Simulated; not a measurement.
Input (B3LYP-D3(BJ)/def2-TZVP):

Input:
```yaml
crystal:
  periodic: [false, false, false]
  atoms:
    - {symbol: O, position_ang: [0.24665903, -0.91183516, 0.25608084]}
    - {symbol: C, position_ang: [0.06520436, 0.45260613, -0.04807713]}
    - {symbol: C, position_ang: [1.51861387, -1.38289394, 0.15905264]}
    - {symbol: C, position_ang: [-1.42104746, 0.76900112, 0.00025037]}
    - {symbol: H, position_ang: [0.61157768, 1.06920113, 0.68156355]}
    - {symbol: H, position_ang: [0.47373198, 0.66936211, -1.04664733]}
    - {symbol: H, position_ang: [2.23678194, -0.84494324, -0.43518057]}
    - {symbol: H, position_ang: [1.59411837, -2.44309942, 0.29461135]}
    - {symbol: H, position_ang: [-1.95382292, 0.16721080, -0.73122161]}
    - {symbol: H, position_ang: [-1.81515389, 0.54232809, 0.98706690]}
    - {symbol: H, position_ang: [-1.58327114, 1.82094468, -0.21652819]}
basis:
  gaussian:
    orbitals: def2-TZVP
hamiltonian:
  xc: b3lyp
  dispersion: d3bj
magnetization: {spin_polarized: true, initial_magnetization: 1}
relax: {f_tol: 0.002, max_steps: 150}
```

Output:

```
Functional definition: B3LYP
integrals: 0.06 GiB planned
999 factors; their error is unknown
mean field: 0.85 GiB planned
mean field evaluation 1: about -5264.5681 eV, gradient 4.2e1 eV
mean field evaluation 2: about -5261.0622 eV, gradient 4.9e1 eV
mean field evaluation 4: about -5272.5883 eV, gradient 3.5e0 eV
mean field evaluation 8: about -5272.6352 eV, gradient 6.3e-2 eV
mean field evaluation 16: about -5272.6162 eV, gradient 4.5e-4 eV
mean field -5272.61619338 eV, -193.7650711990 hartree, gradient 3.4e-5 eV, S^2 0.753648; 0 other end points of the search recorded, 0 dependent functions left out
the calculation of the forces begins
reference -5272.61646097 eV, -193.7650810327 hartree; 17, 16 occupied and 149, 150 virtual orbitals, 999 factors
relax step   1: F+E_penalty+E_count = -5272.89016081 eV  Δ(F+E_penalty+E_count) = +0.000e0 eV  max|allowed force component| = 6.802e-1 eV/Å  Δτ_max = 0.0000 Å  (30 SCF iters, accepted)
these checks for a lower state are left out or cut short: starts, cluster_reference, orbital_swaps, neighbouring_geometries, increment
integrals: 0.06 GiB planned
999 factors; their error is unknown
mean field: 0.85 GiB planned
mean field -5272.62642582 eV, -193.7654472344 hartree, gradient 2.5e-5 eV, S^2 0.753680; 0 other end points of the search recorded, 0 dependent functions left out
the calculation of the forces begins
reference -5272.62669318 eV, -193.7654570597 hartree; 17, 16 occupied and 149, 150 virtual orbitals, 999 factors
relax step   2: F+E_penalty+E_count = -5272.90031958 eV  Δ(F+E_penalty+E_count) = -1.016e-2 eV  max|allowed force component| = 3.749e-1 eV/Å  Δτ_max = 0.0206 Å  (34 SCF iters, accepted)
these checks for a lower state are left out or cut short: starts, cluster_reference, orbital_swaps, neighbouring_geometries, increment
integrals: 0.06 GiB planned
999 factors; their error is unknown
mean field: 0.85 GiB planned
mean field evaluation 32: about -5272.6295 eV, gradient 2.6e-5 eV
mean field -5272.62952056 eV, -193.7655609639 hartree, gradient 2.6e-5 eV, S^2 0.753674; 0 other end points of the search recorded, 0 dependent functions left out
the calculation of the forces begins
reference -5272.62978763 eV, -193.7655707787 hartree; 17, 16 occupied and 149, 150 virtual orbitals, 999 factors
relax step   3: F+E_penalty+E_count = -5272.90342839 eV  Δ(F+E_penalty+E_count) = -3.109e-3 eV  max|allowed force component| = 4.642e-2 eV/Å  Δτ_max = 0.0196 Å  (33 SCF iters, accepted)
these checks for a lower state are left out or cut short: starts, cluster_reference, orbital_swaps, neighbouring_geometries, increment
integrals: 0.06 GiB planned
999 factors; their error is unknown
mean field: 0.85 GiB planned
mean field -5272.62959307 eV, -193.7655636286 hartree, gradient 2.6e-5 eV, S^2 0.753669; 0 other end points of the search recorded, 0 dependent functions left out
the calculation of the forces begins
reference -5272.62986016 eV, -193.7655734438 hartree; 17, 16 occupied and 149, 150 virtual orbitals, 999 factors
relax step   4: F+E_penalty+E_count = -5272.90355342 eV  Δ(F+E_penalty+E_count) = -1.250e-4 eV  max|allowed force component| = 1.345e-2 eV/Å  Δτ_max = 0.0038 Å  (35 SCF iters, accepted)
these checks for a lower state are left out or cut short: starts, cluster_reference, orbital_swaps, neighbouring_geometries, increment
integrals: 0.06 GiB planned
999 factors; their error is unknown
mean field: 0.85 GiB planned
mean field -5272.62962929 eV, -193.7655649597 hartree, gradient 2.6e-5 eV, S^2 0.753664; 0 other end points of the search recorded, 0 dependent functions left out
the calculation of the forces begins
reference -5272.62989641 eV, -193.7655747761 hartree; 17, 16 occupied and 149, 150 virtual orbitals, 999 factors
relax step   5: F+E_penalty+E_count = -5272.90358427 eV  Δ(F+E_penalty+E_count) = -3.085e-5 eV  max|allowed force component| = 7.422e-3 eV/Å  Δτ_max = 0.0031 Å  (34 SCF iters, accepted)
these checks for a lower state are left out or cut short: starts, cluster_reference, orbital_swaps, neighbouring_geometries, increment
integrals: 0.06 GiB planned
999 factors; their error is unknown
mean field: 0.85 GiB planned
mean field -5272.62963247 eV, -193.7655650765 hartree, gradient 2.6e-5 eV, S^2 0.753662; 0 other end points of the search recorded, 0 dependent functions left out
the calculation of the forces begins
reference -5272.62989963 eV, -193.7655748946 hartree; 17, 16 occupied and 149, 150 virtual orbitals, 999 factors
relax step   6: F+E_penalty+E_count = -5272.90359808 eV  Δ(F+E_penalty+E_count) = -1.381e-5 eV  max|allowed force component| = 4.820e-3 eV/Å  Δτ_max = 0.0043 Å  (34 SCF iters, accepted)
these checks for a lower state are left out or cut short: starts, cluster_reference, orbital_swaps, neighbouring_geometries, increment
integrals: 0.06 GiB planned
999 factors; their error is unknown
mean field: 0.85 GiB planned
mean field -5272.62965767 eV, -193.7655660025 hartree, gradient 2.6e-5 eV, S^2 0.753663; 0 other end points of the search recorded, 0 dependent functions left out
the calculation of the forces begins
reference -5272.62992494 eV, -193.7655758247 hartree; 17, 16 occupied and 149, 150 virtual orbitals, 999 factors
relax step   7: F+E_penalty+E_count = -5272.90361249 eV  Δ(F+E_penalty+E_count) = -1.441e-5 eV  max|allowed force component| = 3.173e-3 eV/Å  Δτ_max = 0.0100 Å  (34 SCF iters, accepted)
these checks for a lower state are left out or cut short: starts, cluster_reference, orbital_swaps, neighbouring_geometries, increment
integrals: 0.06 GiB planned
999 factors; their error is unknown
mean field: 0.85 GiB planned
mean field evaluation 64: about -5272.6297 eV, gradient 2.7e-4 eV
mean field -5272.62964623 eV, -193.7655655821 hartree, gradient 2.6e-5 eV, S^2 0.753664; 0 other end points of the search recorded, 0 dependent functions left out
the calculation of the forces begins
reference -5272.62991355 eV, -193.7655754060 hartree; 17, 16 occupied and 149, 150 virtual orbitals, 999 factors
relax step   8: F+E_penalty+E_count = -5272.90361509 eV  Δ(F+E_penalty+E_count) = -2.604e-6 eV  max|allowed force component| = 2.385e-3 eV/Å  Δτ_max = 0.0045 Å  (35 SCF iters, accepted)
these checks for a lower state are left out or cut short: starts, cluster_reference, orbital_swaps, neighbouring_geometries, increment
integrals: 0.06 GiB planned
999 factors; their error is unknown
mean field: 0.85 GiB planned
mean field -5272.62965378 eV, -193.7655658597 hartree, gradient 2.6e-5 eV, S^2 0.753665; 0 other end points of the search recorded, 0 dependent functions left out
the calculation of the forces begins
reference -5272.62992110 eV, -193.7655756833 hartree; 17, 16 occupied and 149, 150 virtual orbitals, 999 factors
relax step   9: F+E_penalty+E_count = -5272.90361548 eV  Δ(F+E_penalty+E_count) = -3.910e-7 eV  max|allowed force component| = 4.952e-4 eV/Å  Δτ_max = 0.0003 Å  (34 SCF iters, accepted)
integrals: 0.06 GiB planned
999 factors; their error is unknown
mean field: 0.85 GiB planned
mean field evaluation 96: about -5272.6297 eV, gradient 7.5e-4 eV
mean field -5272.62965378 eV, -193.7655658597 hartree, gradient 2.6e-5 eV, S^2 0.753665; 1 other end points of the search recorded, 0 dependent functions left out
the calculation of the forces begins
reference -5272.62992110 eV, -193.7655756833 hartree; 17, 16 occupied and 149, 150 virtual orbitals, 999 factors
Total energy: -5272.90388280 eV, -193.7756435903 hartree
Atom 0 at     0.240570    -0.934240     0.226116 Å, force     0.000097    -0.000150     0.000319 eV/Å
Atom 1 at     0.060270     0.454297    -0.057277 Å, force     0.000291    -0.000034    -0.000495 eV/Å
Atom 2 at     1.513641    -1.382143     0.160330 Å, force    -0.000059     0.000084     0.000094 eV/Å
Atom 3 at    -1.416439     0.769673     0.002143 Å, force    -0.000175    -0.000016     0.000131 eV/Å
Atom 4 at     0.621794     1.041703     0.676892 Å, force    -0.000079    -0.000121     0.000073 eV/Å
Atom 5 at     0.471274     0.670080    -1.050563 Å, force     0.000074     0.000106    -0.000053 eV/Å
Atom 6 at     2.231278    -0.824511    -0.430741 Å, force    -0.000132    -0.000132     0.000051 eV/Å
Atom 7 at     1.616213    -2.443855     0.323347 Å, force    -0.000071     0.000295    -0.000173 eV/Å
Atom 8 at    -1.966785     0.181167    -0.732860 Å, force     0.000070     0.000017     0.000015 eV/Å
Atom 9 at    -1.817314     0.547889     0.991771 Å, force    -0.000072    -0.000014     0.000016 eV/Å
Atom 10 at    -1.581109     1.827820    -0.208187 Å, force     0.000056    -0.000035     0.000023 eV/Å
Dipole moment:    -0.011991     0.252819    -0.135118 e Å
```
